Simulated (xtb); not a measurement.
xtb input (GFN1-xTB):

```bash
xtb mol.xyz --gfn 1 --sp --chrg 0 --uhf 1
```
mol.xyz:
```
8

O     -0.01575076     0.07347674     1.18707993
C     -0.00126433     1.11753845     0.36818709
C     -0.00843004    -1.04295283     0.36965169
C      0.01530910     0.78915281    -0.94253072
C      0.01032913    -0.65389182    -0.92716625
H     -0.01836279    -1.99159424     0.87398983
H      0.02892908     1.44704524    -1.79191591
H      0.01977666    -1.30234448    -1.78756417
```

End of the output:

```
         :::::::::::::::::::::::::::::::::::::::::::::::::::::
         ::                     SUMMARY                     ::
         :::::::::::::::::::::::::::::::::::::::::::::::::::::
         :: total energy             -14.637284303217 Eh    ::
         :: gradient norm              0.026515511037 Eh/a0 ::
         :: HOMO-LUMO gap              4.156946282002 eV    ::
         ::.................................................::
         :: SCC energy               -14.820387097081 Eh    ::
         :: -> electrostatic           0.021995457806 Eh    ::
         :: repulsion energy           0.185400602795 Eh    ::
         :: dispersion energy         -0.002297808931 Eh    ::
         :: halogen bond corr.         0.000000000000 Eh    ::
         :: add. restraining           0.000000000000 Eh    ::
         :: total charge               0.000000000000 e     ::
         :::::::::::::::::::::::::::::::::::::::::::::::::::::

           -------------------------------------------------
          |                Property Printout                |
           -------------------------------------------------

    * Orbital Energies and Occupations

         #    Occupation            Energy/Eh            Energy/eV
      -------------------------------------------------------------
         1        2.0000           -0.8265016             -22.4903
         2        2.0000           -0.6966979             -18.9581
         3        2.0000           -0.6840609             -18.6142
         4        2.0000           -0.6256508             -17.0248
         5        2.0000           -0.6123392             -16.6626
         6        2.0000           -0.6108043             -16.6208
         7        2.0000           -0.5845683             -15.9069
         8        2.0000           -0.5262584             -14.3202
         9        2.0000           -0.5233969             -14.2424
        10        2.0000           -0.5107858             -13.8992
        11        2.0000           -0.4597105             -12.5094
        12        2.0000           -0.4202351             -11.4352
        13        1.0000           -0.3927198             -10.6864 (HOMO)
        14                         -0.2399548              -6.5295 (LUMO)
        15                         -0.1967969              -5.3551
        16                         -0.1069545              -2.9104
        17                         -0.0992554              -2.7009
Note: The following floating-point exceptions are signalling: IEEE_DENORMAL
normal termination of xtb
        18                         -0.0896897              -2.4406
        19                          0.1044554               2.8424
        20                          0.1704205               4.6374
        21                          0.2070147               5.6332
        22                          0.2865394               7.7971
        23                          0.3472646               9.4496
        24                          0.4050844              11.0229
       ...                                ...                  ...
        26                          0.7069859              19.2381
      -------------------------------------------------------------
                  HL-Gap            0.1527650 Eh            4.1569 eV
             Fermi-level           -0.3614074 Eh           -9.8344 eV

  Mulliken/CM5 charges         n(s)   n(p)   n(d)
     1O    -0.33390 -0.40203   1.694  4.640  0.000
     2C     0.19018  0.21382   1.159  2.651  0.000
     3C     0.17391  0.14455   1.013  2.813  0.000
     4C    -0.08441 -0.13412   1.056  3.028  0.000
     5C    -0.06703 -0.11875   1.057  3.010  0.000
     6H     0.04271  0.10584   0.957  0.000  0.000
     7H     0.03842  0.09455   0.962  0.000  0.000
     8H     0.04012  0.09613   0.960  0.000  0.000

Wiberg/Mayer (AO) data.
largest (>0.10) Wiberg bond orders for each atom

 ---------------------------------------------------------------------------
     #   Z sym  total        # sym  WBO       # sym  WBO       # sym  WBO
 ---------------------------------------------------------------------------
     1   8 O    2.334 --     2 C    1.161     3 C    1.017
     2   6 C    3.114 --     4 C    1.680     1 O    1.161     3 C    0.178
     3   6 C    3.862 --     5 C    1.666     1 O    1.017     6 H    0.971
                             2 C    0.178
     4   6 C    3.969 --     2 C    1.680     5 C    1.208     7 H    0.979
     5   6 C    3.981 --     3 C    1.666     4 C    1.208     8 H    0.973
     6   1 H    1.005 --     3 C    0.971
     7   1 H    1.006 --     4 C    0.979
     8   1 H    1.000 --     5 C    0.973
 ---------------------------------------------------------------------------

Topologies differ in total number of bonds
Writing topology from bond orders to xtbtopo.mol

 dipole moment from electron density (au)
     X       Y       Z
   0.0044  -0.3203  -0.4023  total (Debye):    1.307

           -------------------------------------------------
          | TOTAL ENERGY              -14.637284303217 Eh   |
          | GRADIENT NORM               0.026515511037 Eh/α |
          | HOMO-LUMO GAP               4.156946282002 eV   |
           -------------------------------------------------

------------------------------------------------------------------------
------------------------------------------------------------------------
 total:
 SCF:
```
